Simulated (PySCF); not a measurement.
Isomers of C4H6. Isolated molecules, 0 K electronic values unless said otherwise. One relaxed conformer stands for each flexible species; it need not be the lowest. Strings in code marks are SMILES.

The vertical ionisation energy (Delta-SCF) from two functionals at the same geometries (B3LYP-D3(BJ)/def2-TZVP), both in PySCF: PBE-D3(BJ)/def2-TZVP and TPSSh-D3(BJ)/def2-TZVP. Delta-SCF ions had no search for a lower state. 

```csv
species,PBE-D3(BJ)/def2-TZVP (eV)
`C1[C@H]2C[C@@H]12`,9.17
`C1C(C)C=1`,9.45
`CC#CC`,9.34
`C(=C)C=C` (C–C–C–C torsion 180°),8.91
```

Task: What does TPSSh-D3(BJ)/def2-TZVP give for each?

Result: 
- `C1[C@H]2C[C@@H]12`: 9.13
- `C1C(C)C=1`: 9.39
- `CC#CC`: 9.34
- `C(=C)C=C` (C–C–C–C torsion 180°): 8.77
Over these rows, drawn at random from the members with no instability flagged (it was tested for open shells, ions and some series alone), PBE minus TPSSh-D3(BJ): mean +0.06 eV, from 0.00 eV to +0.13 eV.
